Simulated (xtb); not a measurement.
xtb input:

```bash
xtb mol.xyz --gfn 1 --sp --chrg -1 --uhf 0
```
mol.xyz:
```
7

C     -0.15695778     0.14380206    -0.00182283
O      0.16307591     1.35350479     0.03373055
O     -1.29844570    -0.37101053    -0.03666319
C      1.02325564    -0.88112702     0.00259799
H      1.99411815    -0.38119220    -0.01032534
H      0.95217891    -1.51222557     0.89410494
H      0.93887411    -1.54258662    -0.86496950
```

Task: Predict the final energy.

Result: -15.50270 Eh (GFN1-xTB).
